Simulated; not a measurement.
Input (RI-MP2/cc-pV(Q+d)Z): A basis named .json is the Basis Set Exchange file of that set.

Input:
```yaml
crystal:
  periodic: [false, false, false]
  atoms:
    - {symbol: S, position_ang: [-0.00339682, -0.00829351, 1.17788329]}
    - {symbol: C, position_ang: [0.00170050, 1.27084117, -0.10510870]}
    - {symbol: C, position_ang: [-0.00115788, -1.20666460, -0.05900771]}
    - {symbol: C, position_ang: [0.00485736, 0.80468746, -1.38105410]}
    - {symbol: C, position_ang: [0.00306320, -0.63891180, -1.30946501]}
    - {symbol: H, position_ang: [0.00173214, 2.28649150, 0.27241401]}
    - {symbol: H, position_ang: [-0.00306457, -2.25722682, 0.20206005]}
    - {symbol: H, position_ang: [0.00490248, -1.27628193, -2.19279362]}
basis:
  gaussian:
    orbitals: cc-pV_Q+d_Z.json
    fitting: {mean_field: def2-universal-jkfit, correlation: cc-pVQZ-RIFIT.json}
total_charge: -1
magnetization: {spin_polarized: false}
correlation: {method: mp2, electrons: outside_noble_gas}
```

Output:

```
WARN dft: RAYON_NUM_THREADS=4 ignored (pool sized by the plan → 4); use --threads N
Functional definition: HF
integrals: 0.55 GiB planned
482 factors; integrals over basis functions are off by at most 3.7e0 eV
mean field: 1.24 GiB planned
mean field evaluation 1: about -14982.8882 eV, gradient 3.2e1 eV
mean field evaluation 2: about -14984.9085 eV, gradient 2.3e1 eV
mean field evaluation 4: about -14986.4118 eV, gradient 1.5e0 eV
mean field evaluation 8: about -14986.4309 eV, gradient 2.5e-6 eV
mean field -14986.43089105 eV, -550.7411770784 hartree, gradient 2.5e-6 eV, S^2 0.000000; 0 other end points of the search recorded, 0 dependent functions left out; unrestricted orbitals would lower it
9 core orbitals not correlated
851 factors; their error is unknown
reference -14986.43089105 eV, -550.7411770784 hartree; 13, 13 occupied and 352, 352 virtual orbitals, 851 factors
second order -24.01098482 eV of doubles, -0.00000000 eV of singles
Total energy: -15010.44187587 eV, -551.6235644953 hartree
```
